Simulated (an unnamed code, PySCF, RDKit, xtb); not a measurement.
# Solving CH7AlN+, step by step

Only the formula CH7AlN+ is given (charge +1). Aim: find the structure of lowest free energy at 298.15 K, then its properties.

The funnel: GFN2-xTB relaxations, single points with a density functional, relaxations at B3LYP-D3(BJ)/def2-SVP, harmonic vibrations, and a last energy at a higher level. All values are calculated.

5 further runs of the same task are left out: 5 set aside as unsound or not needed.

## Step 1: Possible bonding patterns

A program enumerates the bonding patterns with one Lewis structure each (two rings at most, one unusual centre or charged pair), with their diastereomers. O–O, O–halogen and N–halogen bonds and N–N–N chains are not drawn. That gives 3 candidates.

| label | SMILES | spin |
| --- | --- | --- |
| c361 | [NH3+][CH2][AlH2] | singlet |
| c681 | C[NH2+][AlH2] | singlet |
| c999 | [CH3][AlH][NH3+] | singlet |

Candidates are built by distance geometry, with a force field where one applies, in up to four conformers (letters a to d). 1 start with atoms placed at random is added, to find patterns that the rules miss.

## Step 2: First filter: tight binding

All 4 starts are relaxed the same way. One of them, c361a (enumerated, embedded by distance geometry and UFF), in full:

The input, start.xyz:

```xyz
10
c361a
C     -1.158347     0.769431    -0.827925
Al    -1.288617     2.464982    -1.919342
N     -0.321107    -0.207124    -1.504191
H      0.610483     0.108136    -1.680577
H     -0.307553    -1.093405    -0.974968
H     -0.809422    -0.438693    -2.457145
H     -0.697654     0.988685     0.138504
H     -2.210608     0.367473    -0.660510
H     -2.136472     2.464497    -3.253659
H      0.087105     3.381306    -2.011731
```

On the command line:

```
$ xtb start.xyz --gfn 2 --opt --chrg 1
```

What it wrote, cut to the lines that bear on the results:

```text
* xtb version 6.7.1
[...]
          :  # basis functions                  25          :
[...]
          :  # electrons                        18          :
[...]
          :  Hamiltonian                  GFN2-xTB          :
[...]
          :  net charge                          1          :
          :  unpaired electrons                  0          :
[...]
   *** convergence criteria satisfied after 12 iterations ***
[...]
   *** GEOMETRY OPTIMIZATION CONVERGED AFTER 11 ITERATIONS ***
[...]
   *** convergence criteria satisfied after 3 iterations ***
[...]
         ::                     SUMMARY                     ::
         :::::::::::::::::::::::::::::::::::::::::::::::::::::
         :: total energy              -9.227395184836 Eh    ::
         :: gradient norm              0.000293687221 Eh/a0 ::
         :: HOMO-LUMO gap              4.604010951551 eV    ::
         ::.................................................::
         :: SCC energy                -9.334316758823 Eh    ::
         :: -> isotropic ES            0.131739943348 Eh    ::
         :: -> anisotropic ES         -0.006660781999 Eh    ::
         :: -> anisotropic XC         -0.003102696752 Eh    ::
         :: -> dispersion             -0.003046452839 Eh    ::
         :: repulsion energy           0.106921573987 Eh    ::
         :: add. restraining           0.000000000000 Eh    ::
         :: total charge               1.000000000000 e     ::
         :::::::::::::::::::::::::::::::::::::::::::::::::::::
[...]
         9        2.0000           -0.5577704             -15.1777 (HOMO)
        10                         -0.3885761             -10.5737 (LUMO)
[...]
          | TOTAL ENERGY               -9.227395184836 Eh   |
          | GRADIENT NORM               0.000293687221 Eh/α |
          | HOMO-LUMO GAP               4.604010951551 eV   |
           -------------------------------------------------
[...]
```

## Step 3: What the search left

4 of the 4 relaxations converged. 4 distinct structures remain:

| label | start | SMILES after | spin | energy (kcal/mol) | note |
| --- | --- | --- | --- | --- | --- |
| c999a | drawn | [CH3][AlH][NH3+] | singlet | 0.0 |  |
| c681a | drawn | C[NH2+][AlH2] | singlet | 1.3 |  |
| c361a | drawn | [NH3+][CH2][AlH2] | singlet | 30.6 |  |
| c643 | random | [H][H].[H][H].[NH][C][AlH2] ‡ | singlet | 80.2 | loosely bound |

‡ marks the bonded skeleton alone, with all bonds drawn single: no Lewis structure was assigned that passes a check against the bond lengths.

## Step 4: Screening with a density functional

A choice of the minima (the low ones first, few conformers of a pattern, up to a cap) and the lowest that fell apart get a single point at r2SCAN-D4/def2-SVP on the tight-binding geometry, and one at HF/STO-3G for comparison. The lowest singlets are also tried as triplets at the same geometry (label ending in t). The first, c999a:

The input, input.yaml:

```yaml
crystal:
  periodic: [false, false, false]
  atoms:
    - symbol: C
      position_ang: [0.272852, -0.479223, -1.841035]
    - symbol: Al
      position_ang: [-1.040060, 0.564927, -0.847256]
    - symbol: "N"
      position_ang: [-1.710077, 2.335677, -1.584450]
    - symbol: H
      position_ang: [1.197616, -0.624167, -1.267377]
    - symbol: H
      position_ang: [-0.104819, -1.480465, -2.086612]
    - symbol: H
      position_ang: [0.545075, 0.011010, -2.785453]
    - symbol: H
      position_ang: [-1.901702, 0.649754, 0.408247]
    - symbol: H
      position_ang: [-2.732798, 2.308745, -1.695916]
    - symbol: H
      position_ang: [-1.331493, 2.667062, -2.478997]
    - symbol: H
      position_ang: [-1.540756, 3.087674, -0.902408]
basis:
  gaussian:
    orbitals: def2-SVP
total_charge: 1
hamiltonian:
  xc: {name: r2SCAN}
  dispersion: d4
scf:
  lower_state_search: "off"
output: {orbitals: {seedname: orbitals}}
```

On the command line:

```
$ dft run input.yaml --threads 1 --pin off --max-ram 2610MiB --events-out events.jsonl --progress --plain --runs-dir runs
```

What it wrote, cut to the lines that bear on the results:

```text
Warning: RAYON_NUM_THREADS=1 ignored (pool sized by the plan → 1); use --threads N
Functional definition: r2SCAN
  name "r2SCAN"
[...]
929 factors; their error is unknown
[...]
mean field -9225.96702270 eV, -339.0480344992 hartree, gradient 7.8e-6 eV, S^2 0.000000; 0 other end points of the search recorded, 0 dependent functions left out
reference -9225.96703371 eV, -339.0480349038 hartree; 16, 16 occupied and 65, 65 virtual orbitals, 929 factors
Total energy: -9225.99369809 eV, -339.0490148017 hartree
Checks for a lower state left out: stability, starts, cluster_reference, orbital_swaps, neighbouring_geometries, increment
```

It took 1.3 s on 1 thread of AMD EPYC 7R43 (Zen 3), shared host.

Relative energies in kcal/mol, each column from its lowest structure that stays in one piece:

```
 label                         SMILES     spin  GFN2-xTB  HF/STO-3G  r2SCAN-D4/def2-SVP
 c999a               [CH3][AlH][NH3+]  singlet       0.0        0.0                 0.0
 c681a                  C[NH2+][AlH2]  singlet       1.3       17.1                22.8
 c361a              [NH3+][CH2][AlH2]  singlet      30.6       56.4                43.4
c999at               [CH3][AlH][NH3+]  triplet         –          –               117.4
  c643  [H][H].[H][H].[NH][C][AlH2] ‡  singlet      80.2      171.3               123.2
c681at                  C[NH2+][AlH2]  triplet         –          –               136.2
c361at              [NH3+][CH2][AlH2]  triplet         –          –               148.8
```

‡ marks the bonded skeleton alone, with all bonds drawn single: no Lewis structure was assigned that passes a check against the bond lengths.

## Step 5: Refinement at B3LYP-D3(BJ)/def2-SVP

3 candidates are relaxed at B3LYP-D3(BJ)/def2-SVP (chosen among the lowest in one piece). The first, c999a:

Edit input.yaml of step 4 so:

```diff
@@ -28,6 +28,7 @@
 hamiltonian:
-  xc: {name: r2SCAN}
-  dispersion: d4
+  xc: {name: B3LYP}
+  dispersion: d3bj
 scf:
   lower_state_search: "off"
-output: {orbitals: {seedname: orbitals}}
+relax:
+  f_tol: 0.003
```

On the command line:

```
$ dft run input.yaml --threads 1 --pin off --max-ram 2610MiB --events-out events.jsonl --progress --plain --runs-dir runs
```

What it wrote, cut to the lines that bear on the results:

```text
Warning: RAYON_NUM_THREADS=1 ignored (pool sized by the plan → 1); use --threads N
[...]
Functional definition: B3LYP
  name "B3LYP"
[...]
873 factors; integrals over basis functions are off by at most 3.3e-4 eV
[...]
mean field -9229.10054664 eV, -339.1631893801 hartree, gradient 2.5e-6 eV, S^2 0.000000; 0 other end points of the search recorded, 0 dependent functions left out
[...]
Atom 6 at    -1.871440     0.441305     0.561032 Å, force    -0.000349     0.000428    -0.000197 eV/Å
Atom 7 at    -2.687230     2.324835    -1.778221 Å, force    -0.000036     0.000068     0.000094 eV/Å
Atom 8 at    -1.222746     2.523953    -2.505873 Å, force    -0.000036    -0.000008    -0.000200 eV/Å
Atom 9 at    -1.492725     3.104491    -0.987650 Å, force    -0.000081     0.000258     0.000208 eV/Å
Dipole moment:    -0.382439     0.774436    -0.180827 e Å
Checks for a lower state left out: stability, starts, cluster_reference, orbital_swaps, neighbouring_geometries, increment
```

Wall time 11 s (1 thread of AMD EPYC 7R43 (Zen 3), shared host).

Energy change by step (eV): 0.0000, -0.0743, -0.0851, -0.0885, -0.0887, -0.0887.

After the run. Bond lengths: C1–Al2 1.922 Å, Al2–N3 2.022 Å, C1–H4 1.105 Å, C1–H5 1.104 Å, C1–H6 1.101 Å, Al2–H7 1.562 Å, N3–H8 1.030 Å, N3–H9 1.029 Å, N3–H10 1.030 Å. Some angles: C1–Al2–N3 113.3°, C1–Al2–H7 141.4°, N3–Al2–H7 105.4°, Al2–C1–H4 110.1°, Al2–C1–H5 110.1°, Al2–C1–H6 114.2°, Al2–N3–H8 112.1°, Al2–N3–H9 114.6°, Al2–N3–H10 112.1°, H4–C1–H5 106.3°.

## Step 6: After refinement

```
label     spin  r2SCAN-D4/def2-SVP (kcal/mol)  B3LYP-D3(BJ)/def2-SVP, relaxed (kcal/mol)  time
c999a  singlet                            0.0                                        0.0  11 s
c681a  singlet                           22.8                                       17.6  14 s
c361a  singlet                           43.4                                       37.5  43 s
```

c999a: Bond lengths: C1–Al2 1.922 Å, Al2–N3 2.022 Å, C1–H4 1.105 Å, C1–H5 1.104 Å, C1–H6 1.101 Å, Al2–H7 1.562 Å, N3–H8 1.030 Å, N3–H9 1.029 Å, N3–H10 1.030 Å. Some angles: C1–Al2–N3 113.3°, C1–Al2–H7 141.4°, N3–Al2–H7 105.4°, Al2–C1–H4 110.1°, Al2–C1–H5 110.1°, Al2–C1–H6 114.2°, Al2–N3–H8 112.1°, Al2–N3–H9 114.6°, Al2–N3–H10 112.1°, H4–C1–H5 106.3°.

c681a: Bond lengths: C1–N3 1.504 Å, Al2–N3 1.997 Å, C1–H4 1.098 Å, C1–H5 1.098 Å, C1–H6 1.098 Å, N3–H7 1.031 Å, N3–H8 1.031 Å, Al2–H9 1.560 Å, Al2–H10 1.559 Å. Some angles: C1–N3–Al2 117.1°, C1–N3–H7 109.2°, C1–N3–H8 109.2°, Al2–N3–H7 108.8°, Al2–N3–H8 108.8°, N3–C1–H4 109.1°, N3–C1–H5 110.3°, N3–C1–H6 109.1°, N3–Al2–H9 108.9°, N3–Al2–H10 109.9°.

c361a: Bond lengths: C1–Al2 2.028 Å, C1–N3 1.520 Å, N3–H4 1.030 Å, N3–H5 1.031 Å, N3–H6 1.030 Å, C1–H7 1.102 Å, C1–H8 1.102 Å, Al2–H9 1.565 Å, Al2–H10 1.578 Å. Some angles: Al2–C1–N3 116.5°, C1–Al2–H9 115.6°, C1–Al2–H10 112.1°, Al2–C1–H7 110.6°, Al2–C1–H8 110.6°, N3–C1–H7 106.3°, N3–C1–H8 106.3°, C1–N3–H4 111.9°, C1–N3–H5 113.1°, C1–N3–H6 111.9°.

## Step 7: Are they minima? Harmonic frequencies

The lowest few in one piece go on as finalists. Harmonic vibrations at B3LYP-D3(BJ)/def2-SVP test each finalist and give the zero-point energy and the thermal terms. The first, c999a:

The input, input.yaml:

```yaml
crystal:
  periodic: [false, false, false]
  atoms:
    - {symbol: C, position_ang: [0.214814, -0.389022, -1.842728]}
    - {symbol: Al, position_ang: [-1.079191, 0.553893, -0.780080]}
    - {symbol: "N", position_ang: [-1.671433, 2.301258, -1.607583]}
    - {symbol: H, position_ang: [1.146290, -0.532560, -1.266674]}
    - {symbol: H, position_ang: [-0.157502, -1.400106, -2.085462]}
    - {symbol: H, position_ang: [0.475001, 0.112948, -2.788019]}
    - {symbol: H, position_ang: [-1.871440, 0.441305, 0.561032]}
    - {symbol: H, position_ang: [-2.687230, 2.324835, -1.778221]}
    - {symbol: H, position_ang: [-1.222746, 2.523953, -2.505873]}
    - {symbol: H, position_ang: [-1.492725, 3.104491, -0.987650]}
basis:
  gaussian: {orbitals: def2-SVP}
total_charge: 1
hamiltonian: {xc: {name: B3LYP}, dispersion: d3bj}
scf: {lower_state_search: "off"}
phonons: {}
```

On the command line:

```
$ dft run input.yaml --threads 1 --pin off --max-ram 2610MiB --events-out events.jsonl --progress --plain --runs-dir runs
```

What it wrote, cut to the lines that bear on the results:

```text
Warning: RAYON_NUM_THREADS=1 ignored (pool sized by the plan → 1); use --threads N
[... 2 set-up lines as earlier in the session ...]
[...]
872 factors; integrals over basis functions are off by at most 3.2e-4 eV
[...]
mean field -9229.18596571 eV, -339.1663284731 hartree, gradient 2.2e-6 eV, S^2 0.000000; 0 other end points of the search recorded, 0 dependent functions left out
[...]
reference -9229.18621103 eV, -339.1663374882 hartree; 16, 16 occupied and 65, 65 virtual orbitals, 872 factors
[...]
WARN: phonons: modes at or below zero, which the zero-point energy, F, S and C_V leave out: 1, the lowest at -55.80 cm⁻¹. A minimum has none, and a first-order saddle one
[...]
Atom 8 at    -1.222746     2.523953    -2.505873 Å, force    -0.000027     0.000000    -0.000220 eV/Å
Atom 9 at    -1.492725     3.104491    -0.987650 Å, force    -0.000083     0.000259     0.000210 eV/Å
Dipole moment:    -0.382439     0.774436    -0.180826 e Å
Vibrations: -55.80 46.17 171.10 377.64 469.47 518.29 611.24 662.56 736.57 740.49 785.68 1237.25 1344.94 1407.69 1411.84 1617.72 1617.84 2040.92 3022.29 3102.31 3128.80 3399.27 3478.79 3499.20 cm⁻¹, zero-point energy 2.196261 eV
Checks for a lower state left out: stability, starts, cluster_reference, orbital_swaps, neighbouring_geometries, increment
```

It took 86 s on 1 thread of AMD EPYC 7R43 (Zen 3), shared host.

## Step 8: c999a is a saddle point: moving off it

The lowest mode of c999a is imaginary, 56i cm⁻¹. The structure is pushed 0.25 Å along it and relaxed again.

The input, input.yaml:

```yaml
basis:
  gaussian:
    orbitals: def2-SVP
crystal:
  periodic: [false, false, false]
  atoms:
    - symbol: C
      position_ang: [0.215116, -0.382063, -1.845283]
    - symbol: Al
      position_ang: [-1.063735, 0.563214, -0.774902]
    - symbol: N
      position_ang: [-1.681298, 2.284378, -1.615037]
    - symbol: H
      position_ang: [1.062992, -0.765991, -1.195640]
    - symbol: H
      position_ang: [-0.275394, -1.313925, -2.282000]
    - symbol: H
      position_ang: [0.641762, 0.223999, -2.678677]
    - symbol: H
      position_ang: [-1.851845, 0.456151, 0.579351]
    - symbol: H
      position_ang: [-2.707371, 2.310929, -1.762063]
    - symbol: H
      position_ang: [-1.274046, 2.487470, -2.531470]
    - symbol: H
      position_ang: [-1.481890, 3.104375, -1.017093]
total_charge: 1
hamiltonian:
  xc: {name: B3LYP}
  dispersion: d3bj
scf:
  lower_state_search: "off"
relax:
  f_tol: 0.003
```

On the command line:

```
$ dft run input.yaml --threads 1 --pin off --max-ram 2610MiB --events-out events.jsonl --progress --plain --runs-dir runs
```

What it wrote, cut to the lines that bear on the results:

```text
Warning: RAYON_NUM_THREADS=1 ignored (pool sized by the plan → 1); use --threads N
[...]
[... 2 set-up lines as earlier in the session ...]
[...]
873 factors; integrals over basis functions are off by at most 3.3e-4 eV
[...]
mean field -9229.14442580 eV, -339.1648019095 hartree, gradient 2.3e-6 eV, S^2 0.000000; 0 other end points of the search recorded, 0 dependent functions left out
[...]
Atom 6 at    -1.565538     0.674367     0.751819 Å, force    -0.000423     0.000715    -0.000497 eV/Å
Atom 7 at    -2.791396     2.172249    -1.682674 Å, force    -0.000007     0.000222    -0.000397 eV/Å
Atom 8 at    -1.458660     2.299994    -2.643024 Å, force     0.000313    -0.000505    -0.000161 eV/Å
Atom 9 at    -1.538111     3.100353    -1.205394 Å, force    -0.000268    -0.000103    -0.000093 eV/Å
Dipole moment:    -0.448989     0.720086    -0.229220 e Å
Checks for a lower state left out: stability, starts, cluster_reference, orbital_swaps, neighbouring_geometries, increment
```

Run time: 48 s. Hardware: 1 thread of AMD EPYC 7R43 (Zen 3), shared host.

The energy changes by -0.20 kcal/mol.

## Step 9: Thermal terms of the finalists

At 298.15 K and 1 atm, ideal gas, rigid rotor and harmonic oscillator:

| label | SMILES | spin | point group | lowest mode (cm⁻¹) | zero-point (kcal/mol) | G − E (kcal/mol) |
| --- | --- | --- | --- | --- | --- | --- |
| c999a | [CH3][AlH][NH3+] | singlet | Cs | 56 | 50.7 | 32.1 |
| c681a | C[NH2+][AlH2] | singlet | Cs | 31 | 50.7 | 32.6 |
| c361a | [NH3+][CH2][AlH2] | singlet | Cs | 113 | 51.0 | 33.5 |

## Step 10: Last filter: a higher level

Single points at CCSD(T)/def2-TZVP on the refined geometries decide the order.

c999a, CCSD(T)/def2-TZVP:

The input, input.yaml:

```yaml
crystal:
  periodic: [false, false, false]
  atoms:
    - symbol: C
      position_ang: [0.228551, -0.371342, -1.819024]
    - symbol: Al
      position_ang: [-0.962499, 0.624705, -0.687955]
    - symbol: N
      position_ang: [-1.761907, 2.205752, -1.664708]
    - symbol: H
      position_ang: [0.661159, -1.230729, -1.282240]
    - symbol: H
      position_ang: [-0.291886, -0.761462, -2.711587]
    - symbol: H
      position_ang: [1.064580, 0.254649, -2.178027]
    - symbol: H
      position_ang: [-1.565538, 0.674367, 0.751819]
    - symbol: H
      position_ang: [-2.791396, 2.172249, -1.682674]
    - symbol: H
      position_ang: [-1.458660, 2.299994, -2.643024]
    - symbol: H
      position_ang: [-1.538111, 3.100353, -1.205394]
basis:
  gaussian:
    orbitals: def2-TZVP
total_charge: 1
magnetization:
  spin_polarized: false
correlation:
  method: ccsd_t
  frozen_orbitals: {Al: 5, "N": 1, C: 1, H: 0}
```

On the command line:

```
$ dft run input.yaml --threads 1 --pin off --max-ram 2610MiB --events-out events.jsonl --progress --plain --runs-dir runs
```

What it wrote, cut to the lines that bear on the results:

```text
Warning: RAYON_NUM_THREADS=1 ignored (pool sized by the plan → 1); use --threads N
Functional definition: HF
  name "HF"
[...]
969 factors; integrals over basis functions are off by at most 1.6e-3 eV
[...]
mean field -9202.08296161 eV, -338.1703114434 hartree, gradient 1.6e-6 eV, S^2 0.000000; 0 other end points of the search recorded, 0 dependent functions left out
7 core orbitals not correlated: weight in the atoms' cores, before any rotation towards them, 1.000 or more for the frozen orbitals, at most 0.000 for the correlated occupied ones
reference -9202.08296161 eV, -338.1703114434 hartree; 9, 9 occupied and 125, 125 virtual orbitals, 969 factors
second order -12.43113801 eV of doubles, -0.00000000 eV of singles
cycle   1  -13.14264235 eV  change   -7.1e-1 eV  update   6.9e-2
[...]
cycle   8  -13.52168134 eV  change   -2.0e-6 eV  update   2.0e-5
perturbative correction -0.43208579 eV, -0.0158788600 hartree
Total energy: -9216.03672874 eV, -338.6831029272 hartree
```

Run time: 15 s. Hardware: 1 thread of AMD EPYC 7R43 (Zen 3), shared host; peak memory 0.84 GiB.

## Step 11: c681a at CCSD(T)/def2-TZVP

The input, input.yaml:

```yaml
crystal:
  periodic: [false, false, false]
  atoms:
    - {symbol: C, position_ang: [-0.187192, -0.216161, -1.327292]}
    - {symbol: Al, position_ang: [-1.120788, 2.546806, -2.019582]}
    - {symbol: "N", position_ang: [-1.366871, 0.714520, -1.265087]}
    - {symbol: H, position_ang: [0.106405, -0.355590, -2.375647]}
    - {symbol: H, position_ang: [-0.443816, -1.187272, -0.884222]}
    - {symbol: H, position_ang: [0.652052, 0.229181, -0.777705]}
    - {symbol: H, position_ang: [-1.681946, 0.798045, -0.287450]}
    - {symbol: H, position_ang: [-2.173566, 0.270863, -1.728188]}
    - {symbol: H, position_ang: [-2.450310, 3.345236, -1.850084]}
    - {symbol: H, position_ang: [0.327012, 2.700059, -2.577785]}
basis:
  gaussian: {orbitals: def2-TZVP}
total_charge: 1
correlation: {method: ccsd_t, frozen_orbitals: {Al: 5, "N": 1, C: 1, H: 0}}
```

On the command line:

```
$ dft run input.yaml --threads 1 --pin off --max-ram 2610MiB --events-out events.jsonl --progress --plain --runs-dir runs
```

What it wrote, cut to the lines that bear on the results:

```text
Warning: RAYON_NUM_THREADS=1 ignored (pool sized by the plan → 1); use --threads N
[... 2 set-up lines as earlier in the session ...]
[...]
972 factors; integrals over basis functions are off by at most 1.2e-3 eV
[...]
mean field -9201.36170985 eV, -338.1438059301 hartree, gradient 1.6e-6 eV, S^2 0.000000; 0 other end points of the search recorded, 0 dependent functions left out
7 core orbitals not correlated: weight in the atoms' cores, before any rotation towards them, 1.000 or more for the frozen orbitals, at most 0.000 for the correlated occupied ones
reference -9201.36170985 eV, -338.1438059301 hartree; 9, 9 occupied and 125, 125 virtual orbitals, 972 factors
second order -12.25942181 eV of doubles, -0.00000000 eV of singles
cycle   1  -12.98911289 eV  change   -7.3e-1 eV  update   7.2e-2
[...]
cycle   8  -13.41793691 eV  change   -2.0e-6 eV  update   2.2e-5
perturbative correction -0.42097153 eV, -0.0154704183 hartree
Total energy: -9215.20061829 eV, -338.6523764347 hartree
```

Run time: 16 s. Hardware: 1 thread of AMD EPYC 7R43 (Zen 3), shared host; peak memory 0.84 GiB.

## Step 12: Free energies and the winner

Energies in kcal/mol from c999a; G adds the thermal terms to the CCSD(T)/def2-TZVP energy. The columns left of the relaxed level are at the tight-binding geometries.

| label | SMILES | spin | GFN2-xTB | HF/STO-3G | r2SCAN-D4/def2-SVP | B3LYP-D3(BJ)/def2-SVP | HF/def2-TZVP | MP2/def2-TZVP | CCSD(T)/def2-TZVP | G | share at equilibrium | T1 |
| --- | --- | --- | --- | --- | --- | --- | --- | --- | --- | --- | --- | --- |
| c999a | [CH3][AlH][NH3+] | singlet | 0.0 | 0.0 | 0.0 | 0.0 | 0.0 | 0.0 | 0.0 | 0.0 | 100.0 % | 0.009 |
| c681a | C[NH2+][AlH2] | singlet | 1.3 | 17.1 | 22.8 | 17.8 | 16.6 | 20.6 | 19.3 | 19.8 | < 0.1 % | 0.008 |
| c361a | [NH3+][CH2][AlH2] | singlet | 30.6 | 56.4 | 43.4 | 37.7 | 38.0 | 41.7 | 39.9 | 41.2 | < 0.1 % | 0.009 |

Lowest found: c999a, `[CH3][AlH][NH3+]`, a singlet of point group Cs. Bond lengths: C1–Al2 1.921 Å, Al2–N3 2.023 Å, C1–H4 1.102 Å, C1–H5 1.104 Å, C1–H6 1.104 Å, Al2–H7 1.562 Å, N3–H8 1.030 Å, N3–H9 1.029 Å, N3–H10 1.030 Å. Some angles: C1–Al2–N3 111.5°, C1–Al2–H7 143.0°, N3–Al2–H7 105.5°, Al2–C1–H4 111.2°, Al2–C1–H5 111.5°, Al2–C1–H6 111.5°, Al2–N3–H8 112.2°, Al2–N3–H9 114.5°, Al2–N3–H10 112.2°, H4–C1–H5 107.7°.

```xyz
10

C     0.2286   -0.3713   -1.8190
Al   -0.9625    0.6247   -0.6880
N    -1.7619    2.2058   -1.6647
H     0.6612   -1.2307   -1.2822
H    -0.2919   -0.7615   -2.7116
H     1.0646    0.2546   -2.1780
H    -1.5655    0.6744    0.7518
H    -2.7914    2.1722   -1.6827
H    -1.4587    2.3000   -2.6430
H    -1.5381    3.1004   -1.2054
```

(Continued in part 2 of 2.)
